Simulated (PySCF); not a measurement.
# Data sheet of CH3O+ (SMILES C=[OH+])

**Molecular properties.** Highest occupied level: -18.33 eV (B3LYP/def2-TZVPD, PySCF) [1]. Highest occupied level: -16.86 eV (PBE/def2-TZVPD, PySCF) [1]. Highest occupied level: -18.57 eV (PBE0/def2-TZVPD, PySCF) [1]. Highest occupied level: -18.57 eV (PBE0/def2-TZVPD, PySCF) [2]. Highest occupied level: -21.08 eV (ωB97X/def2-TZVPD, PySCF) [2]. Mean static polarisability: 14.0 bohr³ (B3LYP/def2-TZVPD, PySCF) [1]. Mean static polarisability: 14.2 bohr³ (PBE/def2-TZVPD, PySCF) [1]. Mean static polarisability: 13.9 bohr³ (PBE0/def2-TZVPD, PySCF) [1]. Mean static polarisability: 13.7 bohr³ (PBE0/def2-TZVPD, PySCF) [2]. Mean static polarisability: 13.7 bohr³ (ωB97X/def2-TZVPD, PySCF) [2]. Orbital gap: 7.93 eV (B3LYP/def2-TZVPD, PySCF) [1]. Orbital gap: 5.45 eV (PBE/def2-TZVPD, PySCF) [1]. Orbital gap: 8.52 eV (PBE0/def2-TZVPD, PySCF) [2]. Orbital gap: 8.48 eV (PBE0/def2-TZVPD, PySCF) [1]. Orbital gap: 13.62 eV (ωB97X/def2-TZVPD, PySCF) [2].

[1] gas phase, geometry PBE-D3(BJ)/def2-TZVP. [2] gas phase, geometry B3LYP-D3(BJ)/def2-TZVP.

Levels differ between rows, so values are not all on one footing.
